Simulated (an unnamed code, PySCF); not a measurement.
This unnamed-code input computes a BLYP/def2-TZVPD energy:

Unnamed-code input:
```yaml
crystal:
  periodic: [false, false, false]
  atoms:
    - {symbol: C, position_ang: [0.00120855, 0.02708658, 0.35198259]}
    - {symbol: H, position_ang: [0.00587364, -0.08304392, 1.45078206]}
    - {symbol: C, position_ang: [-0.00664579, 1.48103266, 0.03757694]}
    - {symbol: H, position_ang: [-0.93626071, 2.03281437, -0.01005973]}
    - {symbol: H, position_ang: [0.91748488, 2.04131070, -0.01707847]}
    - {symbol: C, position_ang: [1.26857642, -0.66006722, -0.16919792]}
    - {symbol: H, position_ang: [1.30800293, -0.61547010, -1.26008847]}
    - {symbol: H, position_ang: [2.16712783, -0.17716068, 0.21971490]}
    - {symbol: H, position_ang: [1.29371115, -1.71022549, 0.12827181]}
    - {symbol: C, position_ang: [-1.26371755, -0.67167357, -0.15961002]}
    - {symbol: H, position_ang: [-1.31181055, -0.62747758, -1.25016920]}
    - {symbol: H, position_ang: [-1.27697189, -1.72200779, 0.13800506]}
    - {symbol: H, position_ang: [-2.16368700, -0.19701026, 0.23611246]}
basis:
  gaussian:
    orbitals: def2-TZVPD
hamiltonian:
  xc: {name: BLYP}
magnetization: {spin_polarized: true, initial_magnetization: 1}
output: {forces: true}
```

Question: Write an input for the same energy in PySCF and say what it gives.

Answer: 
```python
from pyscf import gto, scf, dft

mol = gto.M(
    atom='''
    C     0.00120855    0.02708658    0.35198259
    H     0.00587364   -0.08304392    1.45078206
    C    -0.00664579    1.48103266    0.03757694
    H    -0.93626071    2.03281437   -0.01005973
    H     0.91748488    2.04131070   -0.01707847
    C     1.26857642   -0.66006722   -0.16919792
    H     1.30800293   -0.61547010   -1.26008847
    H     2.16712783   -0.17716068    0.21971490
    H     1.29371115   -1.71022549    0.12827181
    C    -1.26371755   -0.67167357   -0.15961002
    H    -1.31181055   -0.62747758   -1.25016920
    H    -1.27697189   -1.72200779    0.13800506
    H    -2.16368700   -0.19701026    0.23611246
    ''',
    basis='def2-tzvpd',
    charge=0,
    spin=1,
    verbose=4,
)

mf = dft.UKS(mol, xc='blyp').density_fit(auxbasis='def2-universal-jkfit')
mf.grids.level = 3
mf.conv_tol = 1e-9
mf.max_cycle = 100
mf.max_memory = 1500
mf.kernel()
if not mf.converged:
    mf = mf.newton()
    mf.kernel(mf.make_rdm1())
for _ in range(2):
    mo, _, stable, _ = mf.stability(return_status=True)
    if stable:
        break
    mf.kernel(mf.make_rdm1(mo, mf.mo_occ))
mf.analyze()
```
It gives -157.73824 Eh, and the unnamed code -157.73808 Eh, a difference of 0.16 mEh, from the treatment of integrals and grids.

It need not be the lowest isomer of its formula.
